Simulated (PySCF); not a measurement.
# B2PLYP/STO-6G run of CH3N (methanimine)

Aim: the energy change on altering one bond length of CH3N (methanimine) at B2PLYP/STO-6G, from 2 runs. The job is set up through a Python script.

The calculation is run with PySCF 2.14.0.

8 further runs of the same task are left out: 8 set aside as unsound or not needed.

**1. Starting point**

CH3N has 5 atoms, charge 0, and is taken as a singlet. As SMILES, `C=N`. Geometry: relaxed at PBE0-D4/def2-TZVP.

Bond lengths: C1–N2 1.261 Å, C1–H3 1.096 Å, C1–H4 1.092 Å, N2–H5 1.021 Å. Angles: C1–N2–H5 111.0°, N2–C1–H3 124.9°, N2–C1–H4 118.8°, H3–C1–H4 116.3°.

**2. A single-point energy at B2PLYP/STO-6G**

run.py

```python
from pyscf import gto, dft, mp

mol = gto.M(
    atom='''
C     -0.037200    -0.386500     0.038000
N      0.623200     0.654300    -0.225900
H     -1.090200    -0.400600     0.342700
H      0.457500    -1.356900    -0.036200
H      0.046700     1.489800    -0.118600
''',
    max_memory=1860,
    verbose=3,
    basis='sto-6g',
)

mf = dft.RKS(mol)
mf.xc = '0.53*HF + 0.47*B88, 0.73*LYP'
mf.grids.level = 5
mf.conv_tol = 1e-10
mf.kernel()
if not mf.converged:
    mf = mf.newton().run(mf.mo_coeff, mf.mo_occ)

pt = mp.MP2(mf, frozen=2).run()
energy = mf.e_tot + 0.27 * pt.e_corr
print('PT2 part  %.8f' % (0.27 * pt.e_corr))
print(f'total energy: {energy:.8f} hartree')
```

Command:

```console
$ OMP_NUM_THREADS=1 python run.py
```

Log:

```text
converged SCF energy = -94.113384994477
E(RMP2) = -94.269695593159  E_corr = -0.156310598681976
E(SCS-RMP2) = -94.2803815182101  E_corr = -0.166996523733093
PT2 part  -0.04220386
total energy: -94.15558886 hartree
```

It took 1.9 s on 1 thread of Arm Neoverse V2, shared host; peak memory 0.17 GiB.

**3. The distorted shape at the same level**

input.xyz

```xyz
5
CH3N
C      0.423974    -1.054863    -0.047835
N      1.084374    -0.014063    -0.311735
H     -0.629026    -1.068963     0.256865
H      0.918674    -2.025263    -0.122035
H      0.046700     1.489800    -0.118600
```

calc.py

```python
from pyscf import gto, dft, mp

mol = gto.M(
    atom='input.xyz',
    charge=0,
    max_memory=1860,
    basis='sto-6g',
    verbose=3,
)

calc0 = dft.RKS(mol, xc='0.53*HF + 0.47*B88, 0.73*LYP')
calc0.conv_tol = 1e-10
calc0.grids.level = 5
calc0.kernel()
if not calc0.converged:
    calc0 = calc0.newton().run(calc0.mo_coeff, calc0.mo_occ)

pt = mp.MP2(calc0, frozen=2).run()
e_tot = calc0.e_tot + 0.27 * pt.e_corr
print('PT2 part  %.8f' % (0.27 * pt.e_corr))
print('E(%s) = %.9f' % ('B2PLYP', e_tot))
```

Command:

```console
$ OMP_NUM_THREADS=1 python calc.py
```

Log:

```text
converged SCF energy = -93.9545987098059
E(RMP2) = -94.1912939151011  E_corr = -0.236695205295185
E(SCS-RMP2) = -94.2110066932027  E_corr = -0.256407983396852
PT2 part  -0.06390771
E(B2PLYP) = -94.018506415
```

Wall time 2 s (1 thread of Arm Neoverse V2, shared host); peak memory 0.17 GiB.

**4. Outcome**

Level: B2PLYP/STO-6G, 2 core orbitals frozen.

| quantity | value |
| --- | --- |
| first shape: total energy | -94.15559 Eh |
| first shape: dipole moment (SCF part) | 1.82 D |
| first shape: HOMO energy (SCF part's orbitals) | -7.12 eV |
| first shape: LUMO energy (SCF part's orbitals) | 4.54 eV |
| first shape: HOMO–LUMO gap (SCF part's orbitals) | 11.66 eV |
| distorted shape: total energy | -94.01851 Eh |
| distorted shape: dipole moment (SCF part) | 1.77 D |
| distorted shape: HOMO energy (SCF part's orbitals) | -6.18 eV |
| distorted shape: LUMO energy (SCF part's orbitals) | 1.91 eV |
| distorted shape: HOMO–LUMO gap (SCF part's orbitals) | 8.09 eV |
| energy change with the N2–H5 bond stretched from 1.021 to 1.837 Å | 3.730 eV |

What this shows: With the N2–H5 bond stretched from 1.021 to 1.837 Å the energy rises by 3.73 eV (86 kcal/mol). The first shape isn't relaxed at this level, so the change isn't measured from a minimum. A restricted reference can't describe the breaking bond well at this length. The minimal basis adds a large error of its own. Mulliken charges (distorted shape) run from -0.15 on N2 to +0.10 on H4; they depend strongly on the basis.
